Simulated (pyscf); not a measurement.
•C≡CH + ammonia (NH₃) → acetylene (HC≡CH) + amino radical (NH₂•), a hydrogen abstraction (doublet surface; H–N broken, C–H formed). Single points on ωB97X-D3(BJ)/def2-SVP structures (PySCF, gas phase). Correlated levels are frozen-core, on RHF or UHF. ΔMP2 is the change of the MP2 total energy from the triple- to the quadruple-zeta basis. Energies in kJ/mol from the separated reactants.

Small-basis levels: PySCF, no dispersion term, spherical d functions. AM1 to PM7: differences of heats of formation from MOPAC. GFN2-xTB: tblite. Open shells are spin-unrestricted. 

```json
[
 {"level": "SVWN5/6-31G*", "barrier": "-104.0", "reaction energy": "-95.1"},
 {"level": "BP86/6-31G*", "barrier": "-65.7", "reaction energy": "-110.3"},
 {"level": "B3LYP/STO-3G", "barrier": "-69.3", "reaction energy": "-152.2"},
 {"level": "B3LYP/3-21G", "barrier": "-81.5", "reaction energy": "-128.6"},
 {"level": "B3LYP/6-31G*", "barrier": "-45.2", "reaction energy": "-119.9"},
 {"level": "PBE/def2-SVP", "barrier": "-74.6", "reaction energy": "-105.0"},
 {"level": "B3LYP/def2-SVP", "barrier": "-51.6", "reaction energy": "-115.8"},
 {"level": "GFN2-xTB", "barrier": "-27.4", "reaction energy": "-31.8"},
 {"level": "AM1", "barrier": "-19.8", "reaction energy": "-175.8"},
 {"level": "PM3", "barrier": "-75.2", "reaction energy": "-198.9"},
 {"level": "PM6", "barrier": "-8.4", "reaction energy": "-139.5"},
 {"level": "PM7", "barrier": "-6.6", "reaction energy": "-155.3"},
 {"level": "CCSD(T)/def2-TZVPP + ΔMP2(QZVPP)", "barrier": "-9.0", "reaction energy": "-105.4"}
]
```

Against the last row the barrier runs from -95.0 (SVWN5/6-31G*) to +2.4 kJ/mol (PM7). CCSD(T)/def2-TZVPP + ΔMP2(QZVPP) has limits of its own. On the reactant side the descent ends in a bound adduct, 44.7 kJ/mol under the separated species and 12.9 kJ/mol under the saddle at ωB97X-D3(BJ)/def2-TZVP. At CCSD(T) the saddle lies under the separated reactants, which points to a path from their complex (located at ωB97X-D3(BJ) alone). At ωB97X-D3(BJ) the barrier from the zero used here is -31.7 kJ/mol. From the product side, •HC=CH–NH₂ lies, by one bond made or cut, 216.0 kJ/mol under this saddle at ωB97M-D3(BJ). One saddle was located; it need not be the lowest between these sides. The angle at the transferred H is 126°: a side-on saddle, likely not the lowest. The CCSD(T) − MP2 part came from the unnamed code, without density fitting, on the same reference. An open-shell T1 diagnostic exceeds 0.045. A UHF reference is spin-contaminated (<S²> up to 1.15), which harms MP2 most. C₂H has a Π state close over its Σ ground state, and the state reached was not checked.
